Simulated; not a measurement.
Input file for the program: R-wB97M-V/def2-TZVPPD on C2H6 (SMILES CC) with ghost functions, monomers drawn apart or pushed together. Files ending in .json are basis or fitting sets from the Basis Set Exchange.

Input:
```yaml
crystal:
  periodic: [false, false, false]
  atoms:
    - {symbol: C, position_ang: [-0.39968503, -0.65253678, 3.62680148]}
    - {symbol: C, position_ang: [0.42690598, 0.62981782, 3.60072270]}
    - {symbol: H, position_ang: [0.19722454, -1.50239904, 3.96439183]}
    - {symbol: H, position_ang: [-0.78677118, -0.89425792, 2.63544295]}
    - {symbol: H, position_ang: [-1.25321818, -0.56074005, 4.30169085]}
    - {symbol: H, position_ang: [0.81281367, 0.87406689, 4.59255336]}
    - {symbol: H, position_ang: [-0.16935926, 1.47925745, 3.26100204]}
    - {symbol: H, position_ang: [1.28119026, 0.53787624, 2.92733152]}
basis:
  gaussian:
    orbitals: def2-TZVPPD.json
    ghost_atoms:
      - {symbol: C, position_ang: [-0.02753316, 0.02287696, 0.12921450]}
      - {symbol: H, position_ang: [-0.98491102, -0.49550397, 0.09257225]}
      - {symbol: H, position_ang: [0.26732431, 0.31149980, -0.87885060]}
      - {symbol: H, position_ang: [-0.11932324, 0.91197809, 0.75091302]}
      - {symbol: H, position_ang: [0.72671233, -0.63828296, 0.55382927]}
hamiltonian:
  xc: {name: wB97M-V}
scf: {lower_state_search: off}
```

It printed:

```
WARN dft: RAYON_NUM_THREADS=2 ignored (pool sized by the plan → 2); use --threads N
Functional definition: wB97M-V
these checks for a lower state are left out or cut short: stability, starts, cluster_reference, orbital_swaps, neighbouring_geometries, increment
integrals: 0.20 GiB planned
1066 factors; their error is unknown
integrals: 0.23 GiB planned
400 factors; integrals over basis functions are off by at most 2.7e-5 eV
mean field: 1.99 GiB planned
mean field evaluation 1: about -2167.8152 eV, gradient 4.0e1 eV
mean field evaluation 2: about -2169.3325 eV, gradient 3.0e1 eV
mean field evaluation 4: about -2171.3475 eV, gradient 2.7e-1 eV
mean field evaluation 8: about -2171.3273 eV, gradient 6.2e-2 eV
mean field evaluation 16: about -2171.3273 eV, gradient 2.9e-5 eV
mean field -2171.32725241 eV, -79.7948047476 hartree, gradient 1.4e-6 eV, S^2 0.000000; 0 other end points of the search recorded, 0 dependent functions left out
reference -2171.32729968 eV, -79.7948064848 hartree; 9, 9 occupied and 272, 272 virtual orbitals, 1066 factors
Total energy: -2171.32729968 eV, -79.7948064848 hartree
Checks for a lower state left out: stability, starts, cluster_reference, orbital_swaps, neighbouring_geometries, increment
```

Self-consistency was reached.

Cost: around 9 core-seconds (rough).
